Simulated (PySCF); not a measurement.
Several molecules and their computed UV-vis stick spectra, shuffled. Computed with TDDFT B3LYP/def2-SVPD, vertical, gas phase, core orbitals frozen in the response in PySCF 2.14.0, density-fitted response routines. Geometries: PBE0-D3(BJ)/def2-SVP; one conformer of each isolated species. Triplets are in the Tamm–Dancoff approximation. Atoms past krypton carry core potentials; spin–orbit coupling is left out.

A. `C[C@@H](F)OB(O)O` (C2H6BFO3)
B. `C[NH][Sn]([CH3])([CH3])[CH3]` (C4H13NSn)
C. `CCl` (CH3Cl)
D. `[H][Si](C)(C)Br` (C2H7BrSi)
E. `N[SiH2][SiH3]` (H7NSi2)

Lowest singlet levels (six at most, fewer where fewer were computed) with oscillator strengths:

1. 182 nm (f 0.019); 182 nm (f 0.020); 171 nm (f 0.070); 171 nm (f 0.036); 161 nm (f 0.016); 159 nm (f 0.014); T1 6.41 eV
2. 173 nm (f 0.008 summed over 2 states); 158 nm (f 0.036 summed over 2 states); 138 nm (f 0.006 summed over 2 states); 137 nm (f 0.000); 135 nm (f 0.132); 128 nm (f 0.013 summed over 2 states); T1 6.53 eV
3. 158 nm (f 0.007); 156 nm (f 0.003); 155 nm (f 0.001); 140 nm (f 0.024); 139 nm (f 0.038); 138 nm (f 0.020); T1 7.70 eV
4. 256 nm (f 0.025); 219 nm (f 0.010 summed over 2 states); 207 nm (f 0.005); 197 nm (f 0.047); 185 nm (f 0.061); 184 nm (f 0.071); T1 4.58 eV
5. 218 nm (f 0.006); 189 nm (f 0.017); 186 nm (f 0.007); 180 nm (f 0.014); 180 nm (f 0.101); 167 nm (f 0.005); T1 5.34 eV

Question: Which spectrum belongs to which structure?

Answer: 1 = D, 2 = C, 3 = A, 4 = B, 5 = E.
- A: S1 at 7.86 eV, HOMO→LUMO (71%), HOMO-1→LUMO (18%), HOMO-2→LUMO (10%); Löwdin shares by element: HOMO oxygen 27% or more, carbon 20% or more, fluorine 20%, hydrogen 13% or more (atoms not listed hold the other 20%); LUMO boron 45%, oxygen 25% or more, hydrogen 8% or more (atoms not listed hold the other 22%); HOMO -8.99 and LUMO -0.33 eV.
- B: S1 at 4.84 eV, HOMO→LUMO (94%); Löwdin shares by element: HOMO nitrogen 60%, carbon 18% or more, hydrogen 6% or more (atoms not listed hold the other 17%); LUMO tin 32%, carbon 22% or more (atoms not listed hold the other 46%); HOMO -5.84 and LUMO -0.18 eV.
- C: S1 at 7.16 eV, HOMO-1/HOMO→LUMO (≥95%); Löwdin shares by element: HOMO (one of a set within 0.03 eV) chlorine 80%, carbon 13%, hydrogen 5% or more; LUMO chlorine 44%, carbon 27%, hydrogen 19% or more; HOMO -8.28 and LUMO 0.08 eV; point group C3v, 1 of its 10 listed states under f = 0.0005.
- D: S1 at 6.79 eV, HOMO→LUMO (75%), HOMO-1→LUMO (20%); Löwdin shares by element: HOMO (one of a set within 0.03 eV) bromine 77%, carbon 12%, silicon 8%; LUMO bromine 40%, silicon 27%, hydrogen 10% or more, carbon 7% or more (atoms not listed hold the other 16%); HOMO -7.84 and LUMO 0.04 eV; point group Cs.
- E: S1 at 5.69 eV, HOMO→LUMO (99%); Löwdin shares by element: HOMO nitrogen 51%, silicon 26%, hydrogen 11% or more; LUMO silicon 46%, nitrogen 13%, hydrogen 10% or more (atoms not listed hold the other 31%); HOMO -7.15 and LUMO -0.36 eV.

A slash joins orbitals within 0.01 eV of each other, whose weights are summed (≥ marks a lower bound).

Run times: 5 timed runs behind this (TDDFT B3LYP/def2-SVPD; inputs of 5 to 19 atoms) needed 3.1 s to 3.8 min of wall time each (median 46 s), on one thread of various AMD EPYC and Arm Neoverse processors (where recorded). Some hosts were shared with other jobs.
